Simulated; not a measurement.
**Si (R-3, No. 148, 8 atoms in the primitive rhombohedral cell; a and c are those of the hexagonal cell, three times as large; start mp-571520; another form than the element's usual one): properties by level of theory**

| level (code) | lattice parameter a (Å) | c axis length (Å) |
|---|---|---|
| LDA | 9.317 | 5.577 |
| PBE | [?] | 5.663 |
| PBEsol | 9.364 | [?] |
| PBE-D4 | 9.345 | 5.580 |
| r²SCAN | 9.431 | 5.666 |
| r²SCAN+rVV10 | 9.414 | 5.650 |

Problem. Complete the blanks.

Solution. 
- PBE, lattice parameter a (Å): 9.444
- PBEsol, c axis length (Å): 5.604

Caveats: a distance lies near a switch of the dispersion term, which can move the cell (PBE-D4); the relaxation could not lower the start's symmetry, so the cell can be a saddle point above a distorted one (LDA, PBE, PBEsol, PBE-D4, r²SCAN, r²SCAN+rVV10). The program's density-functional and Hartree–Fock values are scalar-relativistic unless marked +SOC, with PAW data made under PBE.

A start named mp-… is a Materials Project structure, which need not be a measured phase.
